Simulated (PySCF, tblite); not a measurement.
Isomers of C5H6F (doublet state). All values are computed: GFN2-xTB (tblite) harmonic vibrations without scaling, gas phase. The method is semi-empirical: single wavenumbers can be off by several per cent or more. One conformer each. Open shells enter through the occupations alone, without spin polarisation, and single modes of such species can be off by tens of per cent.

Electronic energies: B3LYP/pcH-1 single points on the GFN2-xTB geometries (PySCF, gas phase).

```
           SMILES  electronic energy, lowest = 0 (kcal/mol)
 C[C@]1(F)[C]=CC1                                      30.0
      C#CC[C](C)F                                      19.8
C[C@H](F)C1=[C]C1                                      50.3
   C=[C]/C=C(\C)F                                       1.7
  [CH2]C1=C(F)CC1                                       0.0
    C[C](F)C1=CC1                                      19.1
     C=C[C]=C(C)F                                       5.2
```

Q: How do GFN2-xTB zero-point energies change the relative energies?

A: 
```csv
SMILES,ZPE (kcal/mol),of it from modes above 1550 cm⁻¹,electronic (kcal/mol),"with ZPE, lowest = 0 (kcal/mol)",lowest mode (cm⁻¹),rings
[CH2]C1=C(F)CC1,57.7,28.3,0.0,0.6,164,1
C=[C]/C=C(\C)F,55.5,28.6,1.7,0.0,75,0
C=C[C]=C(C)F,56.0,29.1,5.2,4.0,83,0
C[C](F)C1=CC1,56.2,28.6,19.1,18.2,101,1
C#CC[C](C)F,55.9,29.3,19.8,18.5,38,0
C[C@]1(F)[C]=CC1,57.8,28.5,30.0,30.7,172,1
C[C@H](F)C1=[C]C1,56.8,28.6,50.3,49.9,46,1
```

The zero-point energies span 2.3 kcal/mol, from `C=[C]/C=C(\C)F` to `C[C@]1(F)[C]=CC1`. With it `C=[C]/C=C(\C)F` becomes the lowest.

Q: And how do the electronic energies of GFN2-xTB itself compare?

A: `[CH2]C1=C(F)CC1` 0.0; `C=[C]/C=C(\C)F` 12.5; `C=C[C]=C(C)F` 17.8; `C[C](F)C1=CC1` 21.6; `C#CC[C](C)F` 27.6; `C[C@]1(F)[C]=CC1` 33.5; `C[C@H](F)C1=[C]C1` 58.9 kcal/mol, lowest = 0. Against the energies above, taken from the same isomer `[CH2]C1=C(F)CC1`, the largest difference is 12.6 kcal/mol.

Q: What do entropy and thermal enthalpy add at 298.15 K and 1 bar (rigid rotor, harmonic oscillator, one conformer each)?

A: 
```json
{"SMILES": "[CH2]C1=C(F)CC1", "point group": "Cs", "symmetry number": "1", "S (cal/(mol K))": "77.2", "H − H(0) (kcal/mol)": "4.29", "ZPE + H − H(0) − TS (kcal/mol)": "39.0"}
{"SMILES": "C=[C]/C=C(\\C)F", "point group": "Cs", "symmetry number": "1", "S (cal/(mol K))": "85.3", "H − H(0) (kcal/mol)": "5.27", "ZPE + H − H(0) − TS (kcal/mol)": "35.4"}
{"SMILES": "C=C[C]=C(C)F", "point group": "C1", "symmetry number": "1", "S (cal/(mol K))": "84.9", "H − H(0) (kcal/mol)": "5.20", "ZPE + H − H(0) − TS (kcal/mol)": "35.9"}
{"SMILES": "C[C](F)C1=CC1", "point group": "Cs", "symmetry number": "1", "S (cal/(mol K))": "82.6", "H − H(0) (kcal/mol)": "4.99", "ZPE + H − H(0) − TS (kcal/mol)": "36.6"}
{"SMILES": "C#CC[C](C)F", "point group": "C1", "symmetry number": "1", "S (cal/(mol K))": "87.5", "H − H(0) (kcal/mol)": "5.38", "ZPE + H − H(0) − TS (kcal/mol)": "35.2"}
{"SMILES": "C[C@]1(F)[C]=CC1", "point group": "C1", "symmetry number": "1", "S (cal/(mol K))": "77.0", "H − H(0) (kcal/mol)": "4.31", "ZPE + H − H(0) − TS (kcal/mol)": "39.2"}
{"SMILES": "C[C@H](F)C1=[C]C1", "point group": "C1", "symmetry number": "1", "S (cal/(mol K))": "83.4", "H − H(0) (kcal/mol)": "4.91", "ZPE + H − H(0) − TS (kcal/mol)": "36.9"}
```

S holds R ln(2S + 1) for the spin.

Wall time of the runs with 12 atoms in the input: PySCF (7 runs), 26 to 41 s each. They ran on one thread of various AMD EPYC, Arm Neoverse and Intel Xeon processors. The hosts were shared, so the times are rough.
